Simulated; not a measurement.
Input for the program: R-BLYP/def2-TZVPPD on CHN (SMILES C#N) with ghost functions. Files ending in .json are basis or fitting sets from the Basis Set Exchange.

Input:
```yaml
crystal:
  periodic: [false, false, false]
  atoms:
    - {symbol: C, position_ang: [-0.21763107, -0.26152647, 2.97426169]}
    - {symbol: N, position_ang: [-0.26656735, -0.34829634, 4.11699765]}
    - {symbol: H, position_ang: [-0.17157858, -0.18329102, 1.90091227]}
basis:
  gaussian:
    orbitals: def2-TZVPPD.json
    ghost_atoms:
      - {symbol: O, position_ang: [-0.08341499, -0.07770817, -0.10327484]}
      - {symbol: H, position_ang: [0.70905031, -0.23245263, -0.62766798]}
      - {symbol: H, position_ang: [-0.82821435, -0.23088250, -0.69383275]}
hamiltonian:
  xc: {name: BLYP}
scf: {lower_state_search: off}
```

The log:

```
WARN dft: RAYON_NUM_THREADS=1 ignored (pool sized by the plan → 1); use --threads N
Functional definition: BLYP
these checks for a lower state are left out or cut short: stability, starts, cluster_reference, orbital_swaps, neighbouring_geometries, increment
integrals: 0.04 GiB planned
698 factors; their error is unknown
mean field: 0.44 GiB planned
mean field evaluation 1: about -2537.5478 eV, gradient 5.0e1 eV
mean field evaluation 2: about -2517.6699 eV, gradient 9.9e1 eV
mean field evaluation 4: about -2542.6885 eV, gradient 4.8e0 eV
mean field evaluation 8: about -2542.7392 eV, gradient 5.0e-2 eV
mean field evaluation 16: about -2542.7393 eV, gradient 6.1e-6 eV
mean field -2542.73925051 eV, -93.4439439255 hartree, gradient 6.1e-6 eV, S^2 0.000000; 0 other end points of the search recorded, 0 dependent functions left out
reference -2542.73949120 eV, -93.4439527710 hartree; 7, 7 occupied and 158, 158 virtual orbitals, 698 factors
Total energy: -2542.73949120 eV, -93.4439527710 hartree
Checks for a lower state left out: stability, starts, cluster_reference, orbital_swaps, neighbouring_geometries, increment
```

The calculation finished and met its thresholds.

Cost: roughly 0.9 core-seconds.
